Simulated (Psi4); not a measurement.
# C3H3NS (thiazole): OMP2/6-31G(d) (density fitting for correlation, spherical functions)

Aim: the energy change on altering one bond length of C3H3NS (thiazole) at OMP2/6-31G* (density fitting for correlation, spherical functions), from 2 runs. 

The results are computed with Psi4 1.11.

1 further run of the same task is left out (set aside as unsound or not needed).

## 1. Starting point

C3H3NS: 8 atoms, total charge 0, spin state singlet. As SMILES, `c1cscn1`. Geometry: relaxed at PBE0-D4/def2-TZVP.

Bond lengths: C1–C2 1.361 Å, C2–S3 1.704 Å, S3–C4 1.716 Å, C1–N5 1.363 Å, C4–N5 1.296 Å, C1–H6 1.082 Å, C2–H7 1.079 Å, C4–H8 1.082 Å. Some angles: C1–C2–S3 109.5°, C2–C1–N5 115.8°, C2–S3–C4 89.4°, S3–C4–N5 115.0°, C1–N5–C4 110.4°, C1–C2–H7 128.7°, S3–C2–H7 121.8°, C2–C1–H6 124.8°, N5–C1–H6 119.4°, S3–C4–H8 121.0°.

## 2. The energy at OMP2/6-31G(d) (density fitting for correlation, spherical functions)

input.dat

```
memory 1600 mb

molecule geom {
  C     -0.315900     0.794600     0.466600
  C      0.996500     0.480400     0.288700
  S      1.117900    -0.982000    -0.578300
  C     -0.594400    -1.067400    -0.640100
  N     -1.212700    -0.085900    -0.061700
  H     -0.675700     1.673200     0.985500
  H      1.870300     1.021500     0.615600
  H     -1.093800    -1.891400    -1.132100
  symmetry c1
}

set globals {
  basis 6-31G*
  puream true
  e_convergence 1e-09
  d_convergence 1e-08
  scf_type pk
  num_frozen_docc 9
}

e, wfn = energy("omp2", return_wfn=True)
```

Started as:

```bash
psi4 input.dat output.dat -n 1
```

output.dat:

```text
[...]
  Running in c1 symmetry.
[...]
  Nuclear repulsion =  206.486931293216486
[...]
  Multiplicity = 1
[...]
  Nalpha       = 22
  Nbeta        = 22
[...]
    Number of basis functions: 80
[...]
   @RHF iter   1:  -567.19750303529599   -1.67036e-01   4.53876e-03 DIIS/ADIIS
[...]
   @RHF iter  14:  -567.28547647874393   -2.50111e-12   6.39936e-09 DIIS
[...]
    Orbital Energies [Eh]
    ---------------------
    Doubly Occupied:
       1A    -91.978312     2A    -15.574942     3A    -11.306080
       4A    -11.267705     5A    -11.264934     6A     -8.995602
       7A     -6.677250     8A     -6.676340     9A     -6.674750
      10A     -1.289050    11A     -1.073110    12A     -1.006159
      13A     -0.803837    14A     -0.775958    15A     -0.698565
      16A     -0.595761    17A     -0.571109    18A     -0.563043
      19A     -0.506546    20A     -0.430587    21A     -0.390362
      22A     -0.342405
[...]
  @RHF Final Energy:  -567.28547647874393
   => Energetics <=
    Nuclear Repulsion Energy =            206.4869312932164860
    One-Electron Energy =               -1188.6199989096735408
    Two-Electron Energy =                 414.8475911377131524
    Total Energy =                       -567.2854764787439308
[...]
 Multipole Moments:
 ------------------------------------------------------------------------------------
     Multipole            Electronic (a.u.)      Nuclear  (a.u.)        Total (a.u.)
 ------------------------------------------------------------------------------------
 L = 1.  Multiply by 2.5417464519 to convert [e a0] to [Debye]
 Dipole X            :          1.1435068           -0.5362918            0.6072150
 Dipole Y            :         -1.7254156            1.7049247           -0.0204909
 Dipole Z            :         -1.0165551            1.0084070           -0.0081481
 Magnitude           :                                                    0.6076153
[...]
	Warning: cc_lambda option is changed to TRUE
	For this residual convergence, default PCG convergence is:     1.00e-07
[...]
	DF-MP2 Total Energy (a.u.)         :  -567.94714575839680
[...]
	DF-MP2 Total Energy (a.u.)         :  -567.95935742763413
[...]
	DF-OMP2 Total Energy (a.u.)        :  -567.95935742763675
[...]
```

Run time: 24 s. Hardware: 1 thread of Intel Xeon Platinum 8259CL at 2.50GHz (Skylake/Cascade Lake), shared host; peak memory 0.28 GiB.

## 3. The distorted shape at the same level

job.py

```python
import psi4

psi4.set_memory('1600 MB')
psi4.set_num_threads(1)
psi4.set_output_file('psi4.out', False)

molecule = psi4.geometry("""
C     -0.136016     0.355340     0.207174
C      1.176384     0.041140     0.029274
S      1.297784    -1.421260    -0.837726
C     -0.414516    -1.506660    -0.899526
N     -1.032816    -0.525160    -0.321126
H     -0.675700     1.673200     0.985500
H      2.050184     0.582240     0.356174
H     -0.913916    -2.330660    -1.391526
units angstrom
symmetry c1
no_reorient
no_com
""")

options = {'basis': '6-31G*', 'reference': 'rhf', 'puream': True, 'e_convergence': 1e-09, 'd_convergence': 1e-08, 'scf_type': 'pk', 'num_frozen_docc': 9}
psi4.set_options(options)

e_tot = psi4.energy("omp2", molecule=molecule)
print(f'total energy {e_tot:.8f} hartree = {e_tot * 27.211386:.5f} eV')
for k, v in sorted(psi4.core.scalar_variables().items()):
    print(f'{k:45s} {v:18.10f}')
```

Started as:

```bash
python job.py
```

psi4.out:

```text
[...]
  Running in c1 symmetry.
[...]
  Nuclear repulsion =  204.444067813760199
[...]
  Multiplicity = 1
[...]
  Nalpha       = 22
  Nbeta        = 22
[...]
    Number of basis functions: 80
[...]
   @RHF iter   1:  -567.10227212616189   -3.24088e-01   4.52884e-03 ADIIS/DIIS
[...]
   @RHF iter  15:  -567.19199933143591   -5.68434e-13   3.72936e-09 DIIS
[...]
    Orbital Energies [Eh]
    ---------------------
    Doubly Occupied:
       1A    -91.984634     2A    -15.584496     3A    -11.316696
       4A    -11.313401     5A    -11.273033     6A     -9.001863
       7A     -6.683481     8A     -6.682578     9A     -6.680937
      10A     -1.296341    11A     -1.079862    12A     -1.000870
      13A     -0.809112    14A     -0.756839    15A     -0.684479
      16A     -0.576648    17A     -0.569773    18A     -0.554856
      19A     -0.459348    20A     -0.429044    21A     -0.396335
      22A     -0.348204
[...]
  @RHF Final Energy:  -567.19199933143591
   => Energetics <=
    Nuclear Repulsion Energy =            204.4440678137601992
    One-Electron Energy =               -1184.3064776154824358
    Two-Electron Energy =                 412.6704104702864129
    Total Energy =                       -567.1919993314359090
[...]
 Multipole Moments:
 ------------------------------------------------------------------------------------
     Multipole            Electronic (a.u.)      Nuclear  (a.u.)        Total (a.u.)
 ------------------------------------------------------------------------------------
 L = 1.  Multiply by 2.5417464519 to convert [e a0] to [Debye]
 Dipole X            :        -32.8794910           33.5436063            0.6641153
 Dipole Y            :         62.4700526          -62.6492966           -0.1792439
 Dipole Z            :         37.0874879          -37.1894662           -0.1019784
 Magnitude           :                                                    0.6953971
[...]
	Warning: cc_lambda option is changed to TRUE
	For this residual convergence, default PCG convergence is:     1.00e-07
[...]
	DF-MP2 Total Energy (a.u.)         :  -567.86644985051350
[...]
	DF-MP2 Total Energy (a.u.)         :  -567.87940700157367
[...]
	DF-OMP2 Total Energy (a.u.)        :  -567.87940700157287
[...]
```

On the terminal:

```text
total energy -567.87940700 hartree = -15452.78575 eV
CURRENT CORRELATION ENERGY                         -0.6874076701
CURRENT ENERGY                                   -567.8794070016
CURRENT REFERENCE ENERGY                         -567.1919993314
DD SOLVATION ENERGY                                 0.0000000000
HF KINETIC ENERGY                                 566.8588806549
HF POTENTIAL ENERGY                             -1134.0508799863
HF TOTAL ENERGY                                  -567.1919993314
HF VIRIAL RATIO                                     2.0005876572
MP2 CORRELATION ENERGY                             -0.6744505191
MP2 DOUBLES ENERGY                                 -0.6744505191
MP2 SINGLES ENERGY                                  0.0000000000
MP2 TOTAL ENERGY                                 -567.8664498505
NUCLEAR REPULSION ENERGY                          204.4440678138
OMP2 CORRELATION ENERGY                            -0.6874076701
OMP2 REFERENCE CORRECTION ENERGY                    0.0148716013
OMP2 TOTAL ENERGY                                -567.8794070016
ONE-ELECTRON ENERGY                             -1184.3064776155
PCM POLARIZATION ENERGY                             0.0000000000
PE ENERGY                                           0.0000000000
SCF ITERATION ENERGY                             -567.1919993314
SCF ITERATIONS                                     15.0000000000
SCF TOTAL ENERGY                                 -567.1919993314
SCS(N)-MP2 CORRELATION ENERGY                     567.1919993314
SCS(N)-MP2 TOTAL ENERGY                             0.0000000000
SCS(N)-OMP2 CORRELATION ENERGY                    567.1919993314
SCS(N)-OMP2 TOTAL ENERGY                            0.0000000000
SCS-MP2 CORRELATION ENERGY                        567.1919993314
SCS-MP2 TOTAL ENERGY                                0.0000000000
SCS-OMP2 CORRELATION ENERGY                       567.1919993314
SCS-OMP2 TOTAL ENERGY                               0.0000000000
SOS-MP2 CORRELATION ENERGY                        567.1919993314
SOS-MP2 TOTAL ENERGY                                0.0000000000
SOS-OMP2 CORRELATION ENERGY                       567.1919993314
SOS-OMP2 TOTAL ENERGY                               0.0000000000
TWO-ELECTRON ENERGY                               412.6704104703
```

It took 24 s on 1 thread of Intel Xeon Platinum 8259CL at 2.50GHz (Skylake/Cascade Lake), shared host; peak memory 0.28 GiB.

## 4. Outcome

Level: OMP2/6-31G* (density fitting for correlation, spherical functions), 9 core orbitals frozen.

```
                                                         quantity          value
                                        first shape: total energy  -567.95936 Eh
                 first shape: HOMO energy (Hartree–Fock orbitals)       -9.32 eV
                 first shape: LUMO energy (Hartree–Fock orbitals)        3.25 eV
               first shape: HOMO–LUMO gap (Hartree–Fock orbitals)       12.57 eV
         first shape: correlation energy (9 core orbitals frozen)     -673.9 mEh
                                    distorted shape: total energy  -567.87941 Eh
             distorted shape: HOMO energy (Hartree–Fock orbitals)       -9.48 eV
             distorted shape: LUMO energy (Hartree–Fock orbitals)        3.13 eV
           distorted shape: HOMO–LUMO gap (Hartree–Fock orbitals)       12.60 eV
     distorted shape: correlation energy (9 core orbitals frozen)     -687.4 mEh
energy change with the C1–H6 bond stretched from 1.082 to 1.623 Å       2.176 eV
```

In words: With the C1–H6 bond stretched from 1.082 to 1.623 Å the energy rises by 2.18 eV (210 kJ/mol). The first shape isn't relaxed at this level, so the change isn't measured from a minimum.
